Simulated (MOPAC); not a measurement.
**C3H10NP (SMILES CP(C)(C)=N): a chain of runs**

Wanted: energy and forces (PM6-D3H4), then energy and gradient (PM6-D3H4), then energy and forces (PM6-D3H4), then energy and forces (PM6-D3H4), then energy and forces (PM6-D3H4), then energy and gradient (PM6-D3H4), then energy and gradient (PM6-D3H4) of C3H10NP. The setting varied is the surface segments. 

The calculation is run with MOPAC 23.2.5.

### Step 1. Starting point

C3H10NP: 15 atoms, total charge 0, spin state singlet. SMILES: `CP(C)(C)=N`. The shape is that of a PBE0-D4/def2-TZVP optimisation.

Bond lengths: C1–P2 1.821 Å, P2–C3 1.821 Å, P2–C4 1.800 Å, P2–N5 1.557 Å, C1–H6 1.092 Å, C1–H7 1.092 Å, C1–H8 1.091 Å, C3–H9 1.092 Å, C3–H10 1.091 Å, C3–H11 1.092 Å, C4–H12 1.091 Å, C4–H13 1.091 Å, C4–H14 1.091 Å, N5–H15 1.011 Å. Some angles: C1–P2–C3 102.4°, C1–P2–C4 104.7°, C1–P2–N5 118.0°, C3–P2–C4 104.7°, C3–P2–N5 118.0°, C4–P2–N5 107.7°, P2–C1–H6 109.0°, P2–C1–H7 112.3°, P2–C1–H8 108.6°, P2–C3–H9 109.0°.

### Step 2. Energy and forces at PM6-D3H4 (COSMO water, surface segments 12) (run 1)

Input file input.mop:

```
PM6-D3H4 NSPA=12 1SCF SINGLET GRADIENTS DISP EPS=78.4 AUX(PRECISION=6) T=10M THREADS=1
C3H10NP charge 0

C     0.000000  0    0.000000  0    0.000000  0   0   0   0
P     1.820624  1    0.000000  0    0.000000  0   1   0   0
C     1.820638  1  102.365330  1    0.000000  0   2   1   0
C     1.799795  1  104.723500  1  109.067460  1   2   1   3
N     1.557176  1  107.656540  1 -126.332120  1   2   4   1
H     1.092245  1  109.047120  1  -63.768660  1   1   2   5
H     1.092452  1  108.888210  1  122.898240  1   1   6   2
H     1.091270  1  108.299440  1  119.037710  1   1   6   7
H     1.092238  1  109.042260  1   63.712690  1   3   2   5
H     1.091264  1  108.297670  1  118.061430  1   3   9   2
H     1.092440  1  109.535910  1 -118.630580  1   3  10   9
H     1.091081  1  111.583790  1  179.938240  1   4   2   5
H     1.090594  1  109.747760  1  120.458480  1   4  12   2
H     1.090603  1  108.441330  1 -119.872420  1   4  13  12
H     1.010952  1  116.992720  1  179.976030  1   5   2   4
```

On the command line:

```
$ mopac input.mop
```

input.out:

```text
MOPAC v23.2.5
PM6-D3H4 CALCULATION RESULTS
[...]
           Empirical Formula: C3 H10 N P  =    15 atoms
      MOLECULAR POINT GROUP   :   Cs
[...]
     SCF FIELD WAS ACHIEVED
[...]
                              SUM =        -13.81340 KCAL/MOL = FINAL HEAT OF FORMATION
          VAN DER WAALS AREA      =        135.66 SQUARE ANGSTROMS
          TOTAL ENERGY            =       -826.93489 EV
          ELECTRONIC ENERGY       =      -1032.95648 EV
          CORE-CORE REPULSION     =        206.02159 EV
          DIELECTRIC ENERGY       =         -0.97310 EV
          COSMO AREA              =        135.66 SQUARE ANGSTROMS
          COSMO VOLUME            =        129.60 CUBIC ANGSTROMS
          GRADIENT NORM           =        173.30857          =       44.74808 PER ATOM
          IONIZATION POTENTIAL    =          9.342320 EV
          HOMO LUMO ENERGIES (EV) =         -9.342  3.464
          NO. OF FILLED LEVELS    =         16
[...]
                             CARTESIAN COORDINATES
   1    C        0.000000000     0.000000000     0.000000000
   2    P        1.820624000     0.000000000     0.000000000
   3    C        2.210503246     1.778402907     0.000000000
   4    C        2.278050269    -0.568652690     1.645192198
   5    N        2.550829378    -0.907558164    -1.033409590
   6    H       -0.356449391     0.394741659    -0.954003141
   7    H       -0.415262697     0.604071100     0.810003932
   8    H       -0.348927838    -1.029450341     0.096703524
   9    H        1.902161541     2.210823329    -0.954422244
  10    H        3.290697049     1.898821544     0.097661753
  11    H        1.708610386     2.313594317     0.809381779
  12    H        1.799549778     0.027805404     2.423480558
  13    H        3.362074517    -0.505461521     1.746649470
[...]
              NET ATOMIC CHARGES AND DIPOLE CONTRIBUTIONS
  ATOM NO.   TYPE          CHARGE      No. of ELECS.   s-Pop       p-Pop       d-Pop
    1          C          -0.817212        4.8172     1.10422     3.71300
    2          P           1.431380        3.5686     1.05296     2.41982     0.09584
    3          C          -0.817533        4.8175     1.10428     3.71325
    4          C          -0.776183        4.7762     1.09668     3.67950
    5          N          -1.188280        6.1883     1.73483     4.45345
    6          H           0.210249        0.7898     0.78975
    7          H           0.212136        0.7879     0.78786
    8          H           0.209524        0.7905     0.79048
    9          H           0.208938        0.7911     0.79106
   10          H           0.209540        0.7905     0.79046
   11          H           0.213225        0.7868     0.78678
   12          H           0.210730        0.7893     0.78927
[...]
 DIPOLE           X         Y         Z       TOTAL
 POINT-CHG.    -3.019     3.749     3.084     5.717
 HYBRID        -0.594     0.736    -0.403     1.028
 SUM           -3.613     4.485     2.680     6.353
[...]
 * JOB ENDED NORMALLY *
[...]
```

Wall time 0.06 s (1 thread of Arm Neoverse N1, shared host).

### Step 3. Energy and forces at PM6-D3H4 (COSMO water, surface segments 32) (run 2)

Input file job.mop:

```
PM6-D3H4 GRADIENTS DISP 1SCF NSPA=32 EPS=78.4 THREADS=1 AUX(PRECISION=6)
C3H10NP gradient

C     0.000000  0    0.000000  0    0.000000  0   0   0   0
P     1.820624  1    0.000000  0    0.000000  0   1   0   0
C     1.820638  1  102.365330  1    0.000000  0   2   1   0
C     1.799795  1  104.723500  1  109.067460  1   2   1   3
N     1.557176  1  107.656540  1 -126.332120  1   2   4   1
H     1.092245  1  109.047120  1  -63.768660  1   1   2   5
H     1.092452  1  108.888210  1  122.898240  1   1   6   2
H     1.091270  1  108.299440  1  119.037710  1   1   6   7
H     1.092238  1  109.042260  1   63.712690  1   3   2   5
H     1.091264  1  108.297670  1  118.061430  1   3   9   2
H     1.092440  1  109.535910  1 -118.630580  1   3  10   9
H     1.091081  1  111.583790  1  179.938240  1   4   2   5
H     1.090594  1  109.747760  1  120.458480  1   4  12   2
H     1.090603  1  108.441330  1 -119.872420  1   4  13  12
H     1.010952  1  116.992720  1  179.976030  1   5   2   4
```

On the command line:

```
$ mopac job.mop
```

job.out:

```text
MOPAC v23.2.5
PM6-D3H4 CALCULATION RESULTS
[...]
           Empirical Formula: C3 H10 N P  =    15 atoms
      MOLECULAR POINT GROUP   :   Cs
[...]
     SCF FIELD WAS ACHIEVED
[...]
                              SUM =        -12.13588 KCAL/MOL = FINAL HEAT OF FORMATION
          VAN DER WAALS AREA      =        135.66 SQUARE ANGSTROMS
          TOTAL ENERGY            =       -826.86215 EV
          ELECTRONIC ENERGY       =      -1030.85890 EV
          CORE-CORE REPULSION     =        203.99675 EV
          DIELECTRIC ENERGY       =         -0.88318 EV
          COSMO AREA              =        135.66 SQUARE ANGSTROMS
          COSMO VOLUME            =        129.60 CUBIC ANGSTROMS
          GRADIENT NORM           =        172.45147          =       44.52678 PER ATOM
          IONIZATION POTENTIAL    =          9.259948 EV
          HOMO LUMO ENERGIES (EV) =         -9.260  3.491
          NO. OF FILLED LEVELS    =         16
[...]
                             CARTESIAN COORDINATES
   1    C        0.000000000     0.000000000     0.000000000
   2    P        1.820624000     0.000000000     0.000000000
   3    C        2.210503246     1.778402907     0.000000000
   4    C        2.278050269    -0.568652690     1.645192198
   5    N        2.550829378    -0.907558164    -1.033409590
   6    H       -0.356449391     0.394741659    -0.954003141
   7    H       -0.415262697     0.604071100     0.810003932
   8    H       -0.348927838    -1.029450341     0.096703524
   9    H        1.902161541     2.210823329    -0.954422244
  10    H        3.290697049     1.898821544     0.097661753
  11    H        1.708610386     2.313594317     0.809381779
  12    H        1.799549778     0.027805404     2.423480558
  13    H        3.362074517    -0.505461521     1.746649470
[...]
              NET ATOMIC CHARGES AND DIPOLE CONTRIBUTIONS
  ATOM NO.   TYPE          CHARGE      No. of ELECS.   s-Pop       p-Pop       d-Pop
    1          C          -0.818065        4.8181     1.10436     3.71370
    2          P           1.427092        3.5729     1.05414     2.42301     0.09576
    3          C          -0.817260        4.8173     1.10429     3.71297
    4          C          -0.774911        4.7749     1.09655     3.67837
    5          N          -1.175356        6.1754     1.73513     4.44023
    6          H           0.209960        0.7900     0.79004
    7          H           0.211788        0.7882     0.78821
    8          H           0.208739        0.7913     0.79126
    9          H           0.208576        0.7914     0.79142
   10          H           0.208789        0.7912     0.79121
   11          H           0.212681        0.7873     0.78732
   12          H           0.210473        0.7895     0.78953
[...]
 DIPOLE           X         Y         Z       TOTAL
 POINT-CHG.    -2.974     3.700     3.045     5.640
 HYBRID        -0.598     0.745    -0.390     1.032
 SUM           -3.572     4.445     2.655     6.290
[...]
 * JOB ENDED NORMALLY *
[...]
```

It took 0.06 s on 1 thread of Arm Neoverse N1, shared host.

Runs 3 to 4 aren't shown in full; the table further down has their settings and results.

### Step 4. Energy and forces at PM6-D3H4 (COSMO water, surface segments 122) (run 5)

Input file calc.mop:

```
DISP GRADIENTS NSPA=122 1SCF EPS=78.4 PM6-D3H4 AUX(PRECISION=6) THREADS=1
C3H10NP gradient

C     0.000000  0    0.000000  0    0.000000  0   0   0   0
P     1.820624  1    0.000000  0    0.000000  0   1   0   0
C     1.820638  1  102.365330  1    0.000000  0   2   1   0
C     1.799795  1  104.723500  1  109.067460  1   2   1   3
N     1.557176  1  107.656540  1 -126.332120  1   2   4   1
H     1.092245  1  109.047120  1  -63.768660  1   1   2   5
H     1.092452  1  108.888210  1  122.898240  1   1   6   2
H     1.091270  1  108.299440  1  119.037710  1   1   6   7
H     1.092238  1  109.042260  1   63.712690  1   3   2   5
H     1.091264  1  108.297670  1  118.061430  1   3   9   2
H     1.092440  1  109.535910  1 -118.630580  1   3  10   9
H     1.091081  1  111.583790  1  179.938240  1   4   2   5
H     1.090594  1  109.747760  1  120.458480  1   4  12   2
H     1.090603  1  108.441330  1 -119.872420  1   4  13  12
H     1.010952  1  116.992720  1  179.976030  1   5   2   4
```

On the command line:

```
$ mopac calc.mop
```

calc.out:

```text
MOPAC v23.2.5
PM6-D3H4 CALCULATION RESULTS
[...]
           Empirical Formula: C3 H10 N P  =    15 atoms
      MOLECULAR POINT GROUP   :   Cs
[...]
     SCF FIELD WAS ACHIEVED
[...]
                              SUM =        -10.71227 KCAL/MOL = FINAL HEAT OF FORMATION
          VAN DER WAALS AREA      =        135.66 SQUARE ANGSTROMS
          TOTAL ENERGY            =       -826.80041 EV
          ELECTRONIC ENERGY       =      -1037.37946 EV
          CORE-CORE REPULSION     =        210.57905 EV
          DIELECTRIC ENERGY       =         -0.80614 EV
          COSMO AREA              =        135.66 SQUARE ANGSTROMS
          COSMO VOLUME            =        129.60 CUBIC ANGSTROMS
          GRADIENT NORM           =        171.21886          =       44.20852 PER ATOM
          IONIZATION POTENTIAL    =          9.191983 EV
          HOMO LUMO ENERGIES (EV) =         -9.192  3.502
          NO. OF FILLED LEVELS    =         16
[...]
                             CARTESIAN COORDINATES
   1    C        0.000000000     0.000000000     0.000000000
   2    P        1.820624000     0.000000000     0.000000000
   3    C        2.210503246     1.778402907     0.000000000
   4    C        2.278050269    -0.568652690     1.645192198
   5    N        2.550829378    -0.907558164    -1.033409590
   6    H       -0.356449391     0.394741659    -0.954003141
   7    H       -0.415262697     0.604071100     0.810003932
   8    H       -0.348927838    -1.029450341     0.096703524
   9    H        1.902161541     2.210823329    -0.954422244
  10    H        3.290697049     1.898821544     0.097661753
  11    H        1.708610386     2.313594317     0.809381779
  12    H        1.799549778     0.027805404     2.423480558
  13    H        3.362074517    -0.505461521     1.746649470
[...]
              NET ATOMIC CHARGES AND DIPOLE CONTRIBUTIONS
  ATOM NO.   TYPE          CHARGE      No. of ELECS.   s-Pop       p-Pop       d-Pop
    1          C          -0.815044        4.8150     1.10408     3.71097
    2          P           1.426564        3.5734     1.05434     2.42333     0.09576
    3          C          -0.815394        4.8154     1.10413     3.71127
    4          C          -0.771530        4.7715     1.09613     3.67540
    5          N          -1.164690        6.1647     1.73478     4.42991
    6          H           0.207185        0.7928     0.79282
    7          H           0.210458        0.7895     0.78954
    8          H           0.207588        0.7924     0.79241
    9          H           0.207077        0.7929     0.79292
   10          H           0.207503        0.7925     0.79250
   11          H           0.210996        0.7890     0.78900
   12          H           0.208767        0.7912     0.79123
[...]
 DIPOLE           X         Y         Z       TOTAL
 POINT-CHG.    -2.930     3.638     3.018     5.561
 HYBRID        -0.608     0.755    -0.381     1.041
 SUM           -3.538     4.393     2.637     6.227
[...]
 * JOB ENDED NORMALLY *
[...]
```

Run time: 0.06 s. Hardware: 1 thread of Arm Neoverse N1, shared host.

Run 6 isn't shown in full; the table further down has it.

### Step 5. Energy and gradient at PM6-D3H4 (COSMO water, surface segments 252) (run 7)

Input file mol.mop:

```
PM6-D3H4 EPS=78.4 NSPA=252 DISP GRADIENTS 1SCF AUX(PRECISION=6) T=10M THREADS=1
C3H10NP gradient

C     0.000000  0    0.000000  0    0.000000  0   0   0   0
P     1.820624  1    0.000000  0    0.000000  0   1   0   0
C     1.820638  1  102.365330  1    0.000000  0   2   1   0
C     1.799795  1  104.723500  1  109.067460  1   2   1   3
N     1.557176  1  107.656540  1 -126.332120  1   2   4   1
H     1.092245  1  109.047120  1  -63.768660  1   1   2   5
H     1.092452  1  108.888210  1  122.898240  1   1   6   2
H     1.091270  1  108.299440  1  119.037710  1   1   6   7
H     1.092238  1  109.042260  1   63.712690  1   3   2   5
H     1.091264  1  108.297670  1  118.061430  1   3   9   2
H     1.092440  1  109.535910  1 -118.630580  1   3  10   9
H     1.091081  1  111.583790  1  179.938240  1   4   2   5
H     1.090594  1  109.747760  1  120.458480  1   4  12   2
H     1.090603  1  108.441330  1 -119.872420  1   4  13  12
H     1.010952  1  116.992720  1  179.976030  1   5   2   4
```

On the command line:

```
$ mopac mol.mop
```

mol.out:

```text
MOPAC v23.2.5
PM6-D3H4 CALCULATION RESULTS
[...]
           Empirical Formula: C3 H10 N P  =    15 atoms
      MOLECULAR POINT GROUP   :   Cs
[...]
     SCF FIELD WAS ACHIEVED
[...]
                              SUM =        -10.63873 KCAL/MOL = FINAL HEAT OF FORMATION
          VAN DER WAALS AREA      =        135.66 SQUARE ANGSTROMS
          TOTAL ENERGY            =       -826.79722 EV
          ELECTRONIC ENERGY       =      -1036.59913 EV
          CORE-CORE REPULSION     =        209.80190 EV
          DIELECTRIC ENERGY       =         -0.80188 EV
          COSMO AREA              =        135.66 SQUARE ANGSTROMS
          COSMO VOLUME            =        129.60 CUBIC ANGSTROMS
          GRADIENT NORM           =        171.07152          =       44.17047 PER ATOM
          IONIZATION POTENTIAL    =          9.176767 EV
          HOMO LUMO ENERGIES (EV) =         -9.177  3.513
          NO. OF FILLED LEVELS    =         16
[...]
                             CARTESIAN COORDINATES
   1    C        0.000000000     0.000000000     0.000000000
   2    P        1.820624000     0.000000000     0.000000000
   3    C        2.210503246     1.778402907     0.000000000
   4    C        2.278050269    -0.568652690     1.645192198
   5    N        2.550829378    -0.907558164    -1.033409590
   6    H       -0.356449391     0.394741659    -0.954003141
   7    H       -0.415262697     0.604071100     0.810003932
   8    H       -0.348927838    -1.029450341     0.096703524
   9    H        1.902161541     2.210823329    -0.954422244
  10    H        3.290697049     1.898821544     0.097661753
  11    H        1.708610386     2.313594317     0.809381779
  12    H        1.799549778     0.027805404     2.423480558
  13    H        3.362074517    -0.505461521     1.746649470
[...]
              NET ATOMIC CHARGES AND DIPOLE CONTRIBUTIONS
  ATOM NO.   TYPE          CHARGE      No. of ELECS.   s-Pop       p-Pop       d-Pop
    1          C          -0.815210        4.8152     1.10409     3.71112
    2          P           1.426929        3.5731     1.05425     2.42305     0.09577
    3          C          -0.815633        4.8156     1.10415     3.71148
    4          C          -0.771635        4.7716     1.09613     3.67550
    5          N          -1.163916        6.1639     1.73474     4.42917
    6          H           0.207177        0.7928     0.79282
    7          H           0.210376        0.7896     0.78962
    8          H           0.207517        0.7925     0.79248
    9          H           0.207049        0.7930     0.79295
   10          H           0.207430        0.7926     0.79257
   11          H           0.211062        0.7889     0.78894
   12          H           0.208769        0.7912     0.79123
[...]
 DIPOLE           X         Y         Z       TOTAL
 POINT-CHG.    -2.927     3.634     3.015     5.556
 HYBRID        -0.608     0.756    -0.380     1.042
 SUM           -3.535     4.390     2.635     6.222
[...]
 * JOB ENDED NORMALLY *
[...]
```

Run time: 0.06 s. Hardware: 1 thread of Arm Neoverse N1, shared host.

### Step 6. All runs side by side

```tsv
run	level	surface segments	heat of formation (kcal/mol)	dipole moment (D)	HOMO energy (eV)	LUMO energy (eV)	wall time
1	PM6-D3H4 (COSMO water, surface segments 12)	12	-13.81	6.35	-9.34	3.46	0.06 s
2	PM6-D3H4 (COSMO water, surface segments 32)	32	-12.14	6.29	-9.26	3.49	0.06 s
3	PM6-D3H4 (COSMO water, surface segments 42)	42	-11.56	6.26	-9.21	3.51	0.06 s
4	PM6-D3H4 (COSMO water, surface segments 92)	92	-10.82	6.23	-9.20	3.50	0.06 s
5	PM6-D3H4 (COSMO water, surface segments 122)	122	-10.71	6.23	-9.19	3.50	0.06 s
6	PM6-D3H4 (COSMO water, surface segments 162)	162	-10.72	6.23	-9.19	3.51	0.06 s
7	PM6-D3H4 (COSMO water, surface segments 252)	252	-10.64	6.22	-9.18	3.51	0.06 s
```

Convergence of the heat of formation of singlet C3H10NP with the surface segments, against the last point:

```tsv
surface segments	from the last (mEh)	wall time
12	-5.059	0.06 s
32	-2.386	0.06 s
42	-1.471	0.06 s
92	-0.285	0.06 s
122	-0.117	0.06 s
162	-0.128	0.06 s
252	+0.000	0.06 s
```

Convergence of the dipole moment of singlet C3H10NP with the surface segments, against the last point:

```tsv
surface segments	from the last (D)	wall time
12	+0.1306	0.06 s
32	+0.0684	0.06 s
42	+0.0402	0.06 s
92	+0.0095	0.06 s
122	+0.0045	0.06 s
162	+0.0054	0.06 s
252	+0.0000	0.06 s
```

### Step 7. Summary of results

| quantity | value |
| --- | --- |
| run 7, PM6-D3H4: total energy | -30.38424 Eh |
| run 7, PM6-D3H4: dipole moment | 6.22 D |
| run 7, PM6-D3H4: HOMO energy | -9.18 eV |
| run 7, PM6-D3H4: LUMO energy | 3.51 eV |
| run 7, PM6-D3H4: HOMO–LUMO gap | 12.69 eV |
| run 7, PM6-D3H4: dispersion energy | -8.10 kJ/mol |
| run 7, PM6-D3H4: heat of formation | -10.6 kcal/mol |

What this shows: For the heat of formation of singlet C3H10NP to stay within 5 mEh of the last point, 32 is the first point of the series from which all later ones do (0.06 s against 0.06 s). For the heat of formation of singlet C3H10NP to stay within 1 mEh of the last point, 92 is the first point of the series from which all later ones do (0.06 s against 0.06 s). For the dipole moment of singlet C3H10NP to stay within 0.1 D of the last point, 32 is the first point of the series from which all later ones do (0.06 s against 0.06 s). For the dipole moment of singlet C3H10NP to stay within 0.02 D of the last point, 92 is the first point of the series from which all later ones do (0.06 s against 0.06 s). Over the runs the total energy spans 0.138 eV. All runs together took 0.42 s, the longest 0.06 s.
